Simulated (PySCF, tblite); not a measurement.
# C₄H₆O₂: deprotonation

What do calculations give for the deprotonation of C₄H₆O₂ (`O=C(O)C1CC1`)?

Programs: tblite 0.8.0 and PySCF 2.14.0, with routines of our own; each step states its level. All values are computed. Atoms count from 0.

### 1 The starting structure

12 atoms, charge 0, multiplicity 1; geometry from: start built from the parent or by distance geometry.

### 2 Relaxing the molecule with GFN2-xTB

Job settings and geometry (Å):

```
{"job": {"kind": "relax", "xc": "GFN2-xTB", "basis": "xTB"}, "charge": 0, "multiplicity": 1}
O      2.094500    -1.033100    -1.011100
C      1.231900    -0.251300    -0.465100
O      1.725500     0.777000     0.347400
C     -0.223300    -0.398600    -0.594200
C     -1.154700     0.690300    -0.204700
C     -0.941800    -0.426300     0.758900
H      2.728500     0.904300     0.430200
H     -0.534900    -1.249300    -1.204200
H     -2.102700     0.707300    -0.780200
H     -0.776900     1.675700     0.131600
H     -0.322000    -0.182900     1.654000
H     -1.721800    -1.214600     0.885400
```

Started as:

```sh
> OMP_NUM_THREADS=1 python redox_run.py task.json out
```

This one command runs all jobs of the session in turn.

The program printed:

```text
step      E/eV     max force
  0    -536.52322    5.365
  1    -536.79926    5.629
  2    -537.00492    0.899
  3    -537.06014    0.764
  4    -537.11490    0.494
  5    -537.13175    0.418
  6    -537.15084    0.366
  7    -537.15875    0.307
  8    -537.16408    0.157
  9    -537.16671    0.138
 10    -537.16845    0.089
 11    -537.16946    0.091
 12    -537.17047    0.095
 13    -537.17160    0.105
 14    -537.17271    0.087
 15    -537.17367    0.073
 16    -537.17469    0.098
 17    -537.17587    0.092
 18    -537.17707    0.092
 19    -537.17806    0.083
 20    -537.17888    0.089
 21    -537.17972    0.102
 22    -537.18055    0.078
 23    -537.18110    0.049
 24    -537.18134    0.038
 25    -537.18149    0.033
 26    -537.18168    0.035
 27    -537.18192    0.040
 28    -537.18214    0.044
 29    -537.18230    0.037
 30    -537.18241    0.029
 31    -537.18252    0.028
 32    -537.18263    0.030
 33    -537.18274    0.032
 34    -537.18282    0.027
 35    -537.18293    0.034
 36    -537.18311    0.039
 37    -537.18338    0.054
 38    -537.18373    0.060
 39    -537.18403    0.044
 40    -537.18424    0.039
 41    -537.18439    0.035
 42    -537.18456    0.034
 43    -537.18471    0.041
 44    -537.18482    0.067
 45    -537.18490    0.020
 46    -537.18497    0.018
 47    -537.18501    0.016
 48    -537.18503    0.012
 49    -537.18505    0.009
```

The steps of the relaxation: (not every step is listed)

| step | energy from step 0 (eV) | largest force (eV/Å) |
| --- | --- | --- |
| 0 | 0.0000 | 5.3648 |
| 1 | -0.2760 | 5.6287 |
| 2 | -0.4817 | 0.8987 |
| 3 | -0.5369 | 0.7642 |
| 4 | -0.5917 | 0.4940 |
| 5 | -0.6085 | 0.4182 |
| 6 | -0.6276 | 0.3660 |
| 7 | -0.6355 | 0.3066 |
| 8 | -0.6409 | 0.1565 |
| 11 | -0.6462 | 0.0913 |
| 14 | -0.6495 | 0.0871 |
| 17 | -0.6526 | 0.0925 |
| 20 | -0.6557 | 0.0894 |
| 23 | -0.6579 | 0.0494 |
| 26 | -0.6585 | 0.0353 |
| 29 | -0.6591 | 0.0370 |
| 32 | -0.6594 | 0.0305 |
| 35 | -0.6597 | 0.0337 |
| 38 | -0.6605 | 0.0602 |
| 41 | -0.6612 | 0.0355 |
| 44 | -0.6616 | 0.0666 |
| 45 | -0.6617 | 0.0201 |
| 46 | -0.6617 | 0.0181 |
| 47 | -0.6618 | 0.0157 |
| 48 | -0.6618 | 0.0124 |
| 49 | -0.6618 | 0.0085 |

Distances of close pairs at the start and the end, largest changes first:

| bond | before (Å) | after (Å) | change (Å) |
| --- | --- | --- | --- |
| O0–C1 | 1.286 | 1.205 | -0.081 |
| C1–O2 | 1.400 | 1.345 | -0.056 |
| O2–H6 | 1.014 | 0.969 | -0.045 |
| C5–H11 | 1.116 | 1.079 | -0.037 |
| C5–H10 | 1.116 | 1.079 | -0.037 |
| C4–H8 | 1.109 | 1.079 | -0.030 |
| C4–H9 | 1.108 | 1.079 | -0.029 |
| C3–C4 | 1.485 | 1.510 | +0.025 |

The next job starts from the end point, and lists it.

### 3 Vibrational analysis with GFN2-xTB

Job settings and geometry (Å):

```
{"job": {"kind": "ir", "xc": "GFN2-xTB", "basis": "xTB"}, "charge": 0, "multiplicity": 1}
O      2.068922    -0.798515    -1.182379
C      1.278517    -0.238170    -0.466297
O      1.664109     0.685896     0.431196
C     -0.177764    -0.480828    -0.477487
C     -1.130931     0.658714    -0.206296
C     -0.962635    -0.409775     0.810872
H      2.625798     0.798533     0.386213
H     -0.463284    -1.223514    -1.210330
H     -2.038127     0.689233    -0.789326
H     -0.697649     1.625129    -0.002614
H     -0.413749    -0.173982     1.708885
H     -1.750813    -1.134093     0.945509
```

The program printed:

```text
mode    cm-1     km/mol
  1      72.4      0.74
  2     223.3      0.57
  3     240.4      0.27
  4     471.4      5.90
  5     550.1     44.60
  6     594.6    108.94
  7     712.7    100.34
  8     788.3      3.07
  9     822.6      6.88
 10     875.3      9.04
 11     953.9      0.63
 12    1009.8     32.78
 13    1033.5    117.74
 14    1068.3      8.38
 15    1073.6      1.91
 16    1089.3      2.44
 17    1153.5      0.31
 18    1154.4    126.82
 19    1234.8      1.83
 20    1258.7    157.14
 21    1370.1     34.30
 22    1420.5      0.19
 23    1476.3      1.18
 24    1775.7    563.64
 25    3077.8     10.80
 26    3096.8     12.90
 27    3097.5     17.54
 28    3109.3      2.59
 29    3126.1     34.65
 30    3463.9     39.01
ZPE 247.596  H(298)-E 265.435  G(298)-E 170.684 kJ/mol  S 317.80 J/(mol K)
```

Which atoms move in the most intense modes:

| cm⁻¹ | km/mol | atoms |
| --- | --- | --- |
| 550 | 44.6 | O0 27 %, C3 21 %, O2 18 %, H6 13 % |
| 595 | 108.9 | H6 78 %, C1 10 % |
| 713 | 100.3 | C1 60 %, H6 11 % |
| 1034 | 117.7 | O2 21 %, C3 11 %, H7 11 %, H11 11 % |
| 1154 | 126.8 | H6 52 %, O2 18 % |
| 1259 | 157.1 | C1 53 %, H7 19 %, H6 13 % |
| 1776 | 563.6 | C1 63 %, O0 34 % |
| 3464 | 39.0 | H6 94 % |

### 4 Geometry optimisation at PBE0-D3(BJ)/ma-def2-SVP

The job, as its differences from that of step 3:

```diff
@@ -1,2 +1,2 @@
-{"job": {"kind": "ir", "xc": "GFN2-xTB", "basis": "xTB"}, "charge": 0, "multiplicity": 1}
+{"job": {"xc": "PBE0", "basis": "ma-def2-SVP", "d3": "d3bj", "grid": 1, "kind": "geom"}, "charge": 0, "multiplicity": 1}
 O      2.068922    -0.798515    -1.182379
```

The program printed:

```text
step   0  E = -305.92982995  max force = 0.008542
step   1  E = -305.93063331  max force = 0.001735
step   2  E = -305.93065339  max force = 0.000226
step   3  E = -305.93064110  max force = 0.002685
step   4  E = -305.93066073  max force = 0.001484
step   5  E = -305.93066716  max force = 0.000491
step   6  E = -305.93066918  max force = 0.000098
optimisation converged
```

It took 40 s on 1 thread of Arm Neoverse V1, shared host.

The steps of the relaxation:

| step | energy from step 0 (eV) | largest force component (eV/Å) |
| --- | --- | --- |
| 0 | 0.0000 | 0.4392 |
| 1 | -0.0219 | 0.0892 |
| 2 | -0.0224 | 0.0116 |
| 3 | -0.0221 | 0.1381 |
| 4 | -0.0226 | 0.0763 |
| 5 | -0.0228 | 0.0252 |
| 6 | -0.0228 | 0.0050 |

Distances of close pairs at the start and the end, largest changes first:

| bond | before (Å) | after (Å) | change (Å) |
| --- | --- | --- | --- |
| C4–H8 | 1.079 | 1.093 | +0.014 |
| C5–H11 | 1.079 | 1.093 | +0.014 |
| C4–H9 | 1.079 | 1.092 | +0.014 |
| C5–H10 | 1.079 | 1.092 | +0.014 |
| C3–H7 | 1.082 | 1.091 | +0.009 |
| C1–C3 | 1.476 | 1.479 | +0.002 |
| C3–C4 | 1.510 | 1.512 | +0.002 |
| C3–C5 | 1.510 | 1.512 | +0.002 |

The final coordinates are the input of the step that follows.

| at the end point | value |
| --- | --- |
| point group (found at 0.08 Å tolerance) | Cs |
| rotational constants (GHz, main isotopes) | 7.528, 2.785, 2.415 |
| dipole moment (D) | 2.27 |

### 5 Harmonic vibrations (C₄H₆O₂): PBE0-D3(BJ)/ma-def2-SVP

Job settings and geometry (Å):

```
{"job": {"xc": "PBE0", "basis": "ma-def2-SVP", "d3": "d3bj", "grid": 2, "kind": "hessian"}, "charge": 0, "multiplicity": 1}
O      2.022181    -1.004818    -1.110264
C      1.269354    -0.353515    -0.429601
O      1.712887     0.574518     0.438859
C     -0.203922    -0.479419    -0.452048
C     -1.078518     0.737906    -0.254358
C     -1.006721    -0.289967     0.815025
H      2.678930     0.578572     0.376997
H     -0.538126    -1.238908    -1.160751
H     -1.977064     0.797107    -0.873376
H     -0.571446     1.690253    -0.083682
H     -0.449674    -0.045734     1.722356
H     -1.854103    -0.964458     0.960100
```

The program printed:

```text
coarse grid: 10240 points
cycle   1  E = -305.7321572673  dE =  1.027e+00  |g| = 8.522e-01  |ddm| = 4.374e+00
cycle   2  E = -305.4298017424  dE =  3.024e-01  |g| = 1.524e+00  |ddm| = 2.980e+00
cycle   3  E = -305.8623935605  dE = -4.326e-01  |g| = 2.584e-01  |ddm| = 2.274e+00
cycle   4  E = -305.8750049350  dE = -1.261e-02  |g| = 6.762e-02  |ddm| = 3.411e-01
cycle   5  E = -305.8757841515  dE = -7.792e-04  |g| = 1.782e-02  |ddm| = 7.566e-02
cycle   6  E = -305.8758567321  dE = -7.258e-05  |g| = 4.361e-03  |ddm| = 2.978e-02
cycle   7  E = -305.8758608621  dE = -4.130e-06  |g| = 8.873e-04  |ddm| = 6.906e-03
final grid: 99480 points
cycle   8  E = -305.9306355000  dE = -1.421e-05  |g| = 1.137e-02  |ddm| = 6.275e-02
cycle   9  E = -305.9305841249  dE =  5.138e-05  |g| = 1.976e-02  |ddm| = 3.680e-02
cycle  10  E = -305.9306611284  dE = -7.700e-05  |g| = 2.519e-03  |ddm| = 2.544e-02
cycle  11  E = -305.9306623867  dE = -1.258e-06  |g| = 2.009e-04  |ddm| = 2.604e-03
cycle  12  E = -305.9306623916  dE = -4.902e-09  |g| = 1.180e-04  |ddm| = 2.723e-04
cycle  13  E = -305.9306623946  dE = -3.076e-09  |g| = 1.815e-05  |ddm| = 1.458e-04
cycle  14  E = -305.9306623947  dE = -7.230e-11  |g| = 5.094e-06  |ddm| = 3.892e-05
converged SCF energy = -305.9306623947

mode    cm-1
  1      76.0
  2     244.0
  3     260.2
  4     484.0
  5     589.2
  6     589.7
  7     764.7
  8     778.6
  9     820.9
 10     855.8
 11     949.4
 12     982.9
 13    1053.0
 14    1073.8
 15    1082.2
 16    1120.7
 17    1188.8
 18    1213.5
 19    1232.6
 20    1341.4
 21    1430.6
 22    1433.9
 23    1495.1
 24    1866.4
 25    3161.4
 26    3164.7
 27    3225.7
 28    3261.2
 29    3270.2
 30    3824.8
ZPE 256.212  H(298)-E 273.730  G(298)-E 179.585 kJ/mol  S 315.76 J/(mol K)
```

Run time: 4.9 min. Hardware: 1 thread of Arm Neoverse V1, shared host; peak memory 1.9 GiB.

Zero-point energy 256.21 kJ/mol (xTB gave 247.60).

### 6 Single point (C₄H₆O₂): wB97X-D3(BJ)/ma-def2-TZVP

Geometry: PBE0-D3(BJ)/ma-def2-SVP.

The job, as its differences from that of step 5:

```diff
@@ -1,2 +1,2 @@
-{"job": {"xc": "PBE0", "basis": "ma-def2-SVP", "d3": "d3bj", "grid": 2, "kind": "hessian"}, "charge": 0, "multiplicity": 1}
+{"job": {"kind": "sp", "xc": "wB97X", "basis": "ma-def2-TZVP", "d3": "d3bj", "grid": 2}, "charge": 0, "multiplicity": 1}
 O      2.022181    -1.004818    -1.110264
```

The program printed:

```text
coarse grid: 10240 points
cycle   1  E = -306.5411284555  dE =  1.331e+00  |g| = 9.391e-01  |ddm| = 2.616e+00
cycle   2  E = -306.4724289738  dE =  6.870e-02  |g| = 1.204e+00  |ddm| = 1.931e+00
cycle   3  E = -306.7090018923  dE = -2.366e-01  |g| = 1.232e-01  |ddm| = 1.180e+00
cycle   4  E = -306.7111399610  dE = -2.138e-03  |g| = 6.424e-02  |ddm| = 1.140e-01
cycle   5  E = -306.7118618438  dE = -7.219e-04  |g| = 9.500e-03  |ddm| = 7.322e-02
cycle   6  E = -306.7118904832  dE = -2.864e-05  |g| = 3.314e-03  |ddm| = 2.469e-02
cycle   7  E = -306.7118947348  dE = -4.252e-06  |g| = 1.236e-03  |ddm| = 1.096e-02
final grid: 99480 points
cycle   8  E = -306.7039192593  dE = -4.951e-05  |g| = 5.491e-03  |ddm| = 4.991e-02
cycle   9  E = -306.7039183482  dE =  9.111e-07  |g| = 6.161e-03  |ddm| = 8.854e-03
cycle  10  E = -306.7039245866  dE = -6.238e-06  |g| = 6.572e-04  |ddm| = 4.643e-03
cycle  11  E = -306.7039246520  dE = -6.537e-08  |g| = 3.909e-04  |ddm| = 7.333e-04
cycle  12  E = -306.7039246814  dE = -2.944e-08  |g| = 6.806e-05  |ddm| = 5.361e-04
cycle  13  E = -306.7039246830  dE = -1.565e-09  |g| = 3.206e-05  |ddm| = 1.775e-04
converged SCF energy = -306.7039246830
```

Wall time 13 s (1 thread of Arm Neoverse V1, shared host); peak memory 1 GiB.

### 7 Optimising the geometry with GFN2-xTB

This step treats C4H5O2−, `O=C([O-])C1CC1`.

Job settings and geometry (Å):

```
{"job": {"kind": "relax", "xc": "GFN2-xTB", "basis": "xTB"}, "charge": -1, "multiplicity": 1}
O      2.038400    -1.010900    -1.115500
C      1.258600    -0.344900    -0.452600
O      1.730300     0.566900     0.442000
C     -0.206400    -0.464800    -0.472600
C     -1.081700     0.734100    -0.243000
C     -1.017700    -0.291700     0.806200
H     -0.537700    -1.233100    -1.171800
H     -1.965600     0.806100    -0.868400
H     -0.562400     1.683400    -0.084900
H     -0.459000    -0.048400     1.727700
H     -1.861000    -0.968400     0.953200
```

The program printed:

```text
step      E/eV     max force
  0    -528.70396    6.928
  1    -529.10477    3.576
  2    -529.19689    1.242
  3    -529.21547    0.467
  4    -529.23049    0.350
  5    -529.23344    0.213
  6    -529.23600    0.151
  7    -529.23722    0.106
  8    -529.23809    0.084
  9    -529.23867    0.064
 10    -529.23908    0.057
 11    -529.23928    0.041
 12    -529.23940    0.027
 13    -529.23952    0.033
 14    -529.23962    0.036
 15    -529.23969    0.024
 16    -529.23972    0.017
 17    -529.23975    0.018
 18    -529.23978    0.022
 19    -529.23982    0.022
 20    -529.23985    0.028
 21    -529.23989    0.026
 22    -529.23993    0.019
 23    -529.23994    0.010
 24    -529.23995    0.007
```

Along the way:

| step | energy from step 0 (eV) | largest force (eV/Å) |
| --- | --- | --- |
| 0 | 0.0000 | 6.9283 |
| 1 | -0.4008 | 3.5757 |
| 2 | -0.4929 | 1.2418 |
| 3 | -0.5115 | 0.4666 |
| 4 | -0.5265 | 0.3499 |
| 5 | -0.5295 | 0.2132 |
| 6 | -0.5320 | 0.1515 |
| 7 | -0.5333 | 0.1056 |
| 8 | -0.5341 | 0.0844 |
| 9 | -0.5347 | 0.0640 |
| 10 | -0.5351 | 0.0568 |
| 11 | -0.5353 | 0.0406 |
| 12 | -0.5354 | 0.0267 |
| 13 | -0.5356 | 0.0334 |
| 14 | -0.5357 | 0.0362 |
| 15 | -0.5357 | 0.0244 |
| 16 | -0.5358 | 0.0171 |
| 17 | -0.5358 | 0.0177 |
| 18 | -0.5358 | 0.0224 |
| 19 | -0.5359 | 0.0216 |
| 20 | -0.5359 | 0.0276 |
| 21 | -0.5359 | 0.0257 |
| 22 | -0.5360 | 0.0194 |
| 23 | -0.5360 | 0.0103 |
| 24 | -0.5360 | 0.0071 |

Close pairs (by a distance rule), those that changed most:

| bond | before (Å) | after (Å) | change (Å) |
| --- | --- | --- | --- |
| C1–O2 | 1.362 | 1.239 | -0.123 |
| C1–C3 | 1.470 | 1.564 | +0.094 |
| C4–C5 | 1.469 | 1.495 | +0.026 |
| C3–C5 | 1.524 | 1.499 | -0.025 |
| C5–H9 | 1.105 | 1.081 | -0.024 |
| O0–C1 | 1.221 | 1.241 | +0.020 |
| C4–H8 | 1.094 | 1.081 | -0.013 |
| C5–H10 | 1.091 | 1.085 | -0.006 |

The final coordinates are the input of the step that follows.

### 8 Vibrational analysis with GFN2-xTB

Job settings and geometry (Å):

```
{"job": {"kind": "ir", "xc": "GFN2-xTB", "basis": "xTB"}, "charge": -1, "multiplicity": 1}
O      1.987315    -1.033436    -1.142227
C      1.345847    -0.293609    -0.380447
O      1.759464     0.557065     0.419889
C     -0.206727    -0.471130    -0.453111
C     -1.085290     0.729811    -0.272551
C     -1.016769    -0.311517     0.797886
H     -0.520185    -1.226194    -1.168140
H     -1.995440     0.819160    -0.856130
H     -0.583286     1.667956    -0.082587
H     -0.469803    -0.061159     1.695846
H     -1.879429    -0.948640     0.961906
```

The program printed:

```text
mode    cm-1     km/mol
  1      50.0      0.16
  2     204.2      2.55
  3     225.1      4.11
  4     456.6      1.12
  5     610.9      5.57
  6     717.6     49.67
  7     785.6    145.02
  8     810.4     16.83
  9     848.9     11.05
 10     965.8      1.64
 11    1000.8     32.86
 12    1045.9      2.51
 13    1051.8      0.52
 14    1066.4      8.13
 15    1117.4      0.01
 16    1165.5      0.49
 17    1219.3      4.28
 18    1308.6    353.28
 19    1349.8     20.59
 20    1424.7      7.13
 21    1477.0      0.35
 22    1770.3    630.94
 23    2995.6     80.17
 24    3000.9     70.55
 25    3018.6    165.72
 26    3069.4     26.89
 27    3079.0     68.62
ZPE 214.347  H(298)-E 231.911  G(298)-E 137.303 kJ/mol  S 317.31 J/(mol K)
```

The strongest bands and the atoms that carry them (share of the mass-weighted mode):

| cm⁻¹ | km/mol | atoms |
| --- | --- | --- |
| 718 | 49.7 | C1 66 % |
| 786 | 145.0 | C1 33 %, O2 17 %, O0 16 % |
| 1309 | 353.3 | C1 36 %, O0 30 %, O2 30 % |
| 1770 | 630.9 | C1 70 %, O2 15 %, O0 15 % |
| 2996 | 80.2 | H6 69 %, H10 13 %, H7 11 % |
| 3001 | 70.5 | H7 46 %, H10 46 % |
| 3019 | 165.7 | H7 35 %, H10 33 %, H6 23 % |
| 3079 | 68.6 | H9 46 %, H8 44 % |

### 9 Geometry optimisation at PBE0-D3(BJ)/ma-def2-SVP

This step treats C₄H₅O₂−, `O=C([O-])C1CC1`.

The job, as its differences from that of step 8:

```diff
@@ -1,2 +1,2 @@
-{"job": {"kind": "ir", "xc": "GFN2-xTB", "basis": "xTB"}, "charge": -1, "multiplicity": 1}
+{"job": {"xc": "PBE0", "basis": "ma-def2-SVP", "d3": "d3bj", "grid": 1, "kind": "geom"}, "charge": -1, "multiplicity": 1}
 O      1.987315    -1.033436    -1.142227
```

The program printed:

```text
step   0  E = -305.37032622  max force = 0.018067
step   1  E = -305.37143677  max force = 0.005747
step   2  E = -305.37148710  max force = 0.000563
step   3  E = -305.37148231  max force = 0.000499
step   4  E = -305.37148382  max force = 0.000117
optimisation converged
```

Run time: 25 s. Hardware: 1 thread of Arm Neoverse V1, shared host.

Step by step:

| step | energy from step 0 (eV) | largest force component (eV/Å) |
| --- | --- | --- |
| 0 | 0.0000 | 0.9290 |
| 1 | -0.0302 | 0.2955 |
| 2 | -0.0316 | 0.0290 |
| 3 | -0.0315 | 0.0257 |
| 4 | -0.0315 | 0.0060 |

Close pairs (by a distance rule), those that changed most:

| bond | before (Å) | after (Å) | change (Å) |
| --- | --- | --- | --- |
| C1–C3 | 1.564 | 1.539 | -0.025 |
| C5–H9 | 1.081 | 1.094 | +0.013 |
| C4–H8 | 1.081 | 1.094 | +0.013 |
| C1–O2 | 1.239 | 1.252 | +0.012 |
| C4–H7 | 1.085 | 1.096 | +0.011 |
| C5–H10 | 1.085 | 1.096 | +0.011 |
| O0–C1 | 1.241 | 1.250 | +0.009 |
| C3–H6 | 1.086 | 1.095 | +0.009 |

The next job starts from the end point, and lists it.

| at the end point | value |
| --- | --- |
| point group (found at 0.08 Å tolerance) | Cs |
| rotational constants (GHz, main isotopes) | 7.688, 2.833, 2.471 |

(Part 1 of 4 ends here.)
